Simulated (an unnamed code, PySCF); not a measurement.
Reaction (SMILES): [N]=O → [N]=O as triplet, charge -1 (an electron is taken up)
Each species is optimised on its own at B3LYP-D3(BJ) (unnamed code; def2-TZVP, def2-SVP for the largest), one conformer.

Wanted: adiabatic electron affinity (0 K, with B3LYP-D3(BJ) harmonic zero-point energies), positive where the reaction releases energy, in eV. Cores are frozen in MP2, double hybrids, RPA and coupled cluster. Open shells: UHF or UKS. Spin-orbit coupling is left out. No relativistic terms. Only the aug- sets hold the full diffuse shells that anions need, so the other rows hang on the basis. CBS marks a two-point X^-3 extrapolation of the correlation energy; Hartree-Fock from the larger set. [CCSD(T)-MP2]/basis is that difference in the basis named.

| level | program | adiabatic electron affinity (eV) |
|---|---|---|
| HF/STO-3G | unnamed code | -5.13 |
| HF/def2-TZVPPD | unnamed code | -0.39 |
| HF-D4/def2-TZVPD | PySCF + dftd4 | -0.37 |
| BLYP-D4/def2-TZVPD | unnamed code + dftd4 | 0.11 |
| M06-L-D4/def2-TZVPD | PySCF + dftd4 | -0.07 |
| PBE0-D4/def2-TZVP | unnamed code + dftd4 | -0.07 |
| BHLYP-D3(BJ)/def2-TZVPD | unnamed code + dftd3 | 0.08 |
| r2SCAN0-D4/def2-TZVPD | unnamed code + dftd4 | 0.19 |
| LC-wPBE-D4/def2-TZVPD | unnamed code + dftd4 | 0.16 |
| LC-wPBE/def2-TZVPD | unnamed code | 0.16 |
| wB97X-V/def2-TZVPD | unnamed code | 0.03 |
| B2PLYP-D4/def2-TZVPD | unnamed code + dftd4 | 0.00 |
| RI-MP2/CBS(aug-cc-pVTZ,aug-cc-pVQZ) | unnamed code | -0.04 |
| SCS-MP2/aug-cc-pVDZ | unnamed code | -0.23 |
| CCSD/cc-pVQZ | unnamed code | -0.29 |
| CCSD/def2-QZVPPD | unnamed code | -0.06 |
| CCSD/cc-pV5Z | unnamed code | -0.11 |
| RI-MP2/CBS(aug-cc-pVTZ,aug-cc-pVQZ)+[CCSD(T)-MP2]/aug-cc-pVDZ | unnamed code | 0.05 |
| RI-MP2/CBS(def2-TZVPPD,def2-QZVPPD)+[CCSD(T)-MP2]/def2-TZVPPD | unnamed code | -0.03 |
| RI-MP2/CBS(aug-cc-pVTZ,aug-cc-pVQZ)+[CCSD(T)-MP2]/aug-cc-pVQZ | unnamed code | 0.05 |
| CCSD(T)/CBS(aug-cc-pVTZ,aug-cc-pVQZ) | unnamed code | 0.05 |
